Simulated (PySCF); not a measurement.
Compound: C3H3ClO2.
SMILES with atom numbers: `[CH3:1][O:2][C:3]([Cl:4])=[C:5]=[O:6]` (hydrogens: H7, H8, H9 on C1)

Computed with EOM-IP-CCSD/aug-cc-pVDZ in PySCF, restricted Hartree–Fock reference, 10 core orbitals frozen, non-relativistic, gas phase, PBE0-D3(BJ)/def2-SVP geometry.

Hartree–Fock orbital energies give these Koopmans values (eV): HOMO 9.44, HOMO-1 13.00, HOMO-2 13.25, HOMO-3 13.97, HOMO-4 14.81, HOMO-5 16.20, HOMO-6 16.90, HOMO-7 17.48.

Task: What vertical ionisation energies does EOM-IP-CCSD give?

Result: 
```json
{"leading hole (HF orbital)": "HOMO", "Koopmans (eV)": "9.44", "EOM-IP-CCSD (eV)": "8.70", "change (eV)": "-0.74", "one-hole share": "0.96"}
{"leading hole (HF orbital)": "HOMO-1", "Koopmans (eV)": "13.00", "EOM-IP-CCSD (eV)": "11.25", "change (eV)": "-1.75", "one-hole share": "0.95"}
{"leading hole (HF orbital)": "HOMO-2", "Koopmans (eV)": "13.25", "EOM-IP-CCSD (eV)": "12.17", "change (eV)": "-1.08", "one-hole share": "0.95"}
{"leading hole (HF orbital)": "HOMO-3", "Koopmans (eV)": "13.97", "EOM-IP-CCSD (eV)": "12.67", "change (eV)": "-1.30", "one-hole share": "0.95"}
{"leading hole (HF orbital)": "HOMO-4", "Koopmans (eV)": "14.81", "EOM-IP-CCSD (eV)": "13.47", "change (eV)": "-1.34", "one-hole share": "0.95"}
{"leading hole (HF orbital)": "HOMO-5", "Koopmans (eV)": "16.20", "EOM-IP-CCSD (eV)": "15.09", "change (eV)": "-1.11", "one-hole share": "0.94"}
{"leading hole (HF orbital)": "HOMO-7", "Koopmans (eV)": "17.48", "EOM-IP-CCSD (eV)": "15.36", "change (eV)": "-2.12", "one-hole share": "0.91"}
{"leading hole (HF orbital)": "HOMO-6", "Koopmans (eV)": "16.90", "EOM-IP-CCSD (eV)": "15.66", "change (eV)": "-1.24", "one-hole share": "0.94"}
```

Task: Does the order of the lines follow the orbital energies?

Result: No: the HOMO-7 hole (15.36 eV) falls below the HOMO-6 hole (15.66 eV). The corrections run from -2.12 to -0.74 eV, with a mean of -1.33 eV over the 8 lines; no line lies above its Koopmans value. Koopmans values leave out both the relaxation of the orbitals and the change in correlation energy.

Task: At what kinetic energies would He I light (21.22 eV) eject these electrons?

Result: 12.52 eV (HOMO), 9.97 eV (HOMO-1), 9.05 eV (HOMO-2), 8.55 eV (HOMO-3), 7.75 eV (HOMO-4), 6.13 eV (HOMO-5), 5.86 eV (HOMO-7), 5.56 eV (HOMO-6).

Task: What total energy has the lowest final state, and which wavelength reaches it?

Result: E(CCSD) + ionisation energy = -725.50717 + 0.31984 = -725.18733 Eh, at the geometry of the initial state. The threshold wavelength is 1239.84 eV nm/8.70 eV = 142.5 nm.

One root was sought for each valence orbital with −ε under 21 eV, eight at most, so deeper holes and satellites are missing; no vibrational structure.

Conformer computed: `[CH3:1][O:2][C:3]([Cl:4])=[C:5]=[O:6]`: C1–O2–C3–Cl4 -73°.

One conformer stands for the species.

The PySCF run behind this (9 atoms in its input) took 11 min of wall time on one thread of Arm Neoverse V2, with a peak memory of 3 GiB. The host was shared with other jobs.
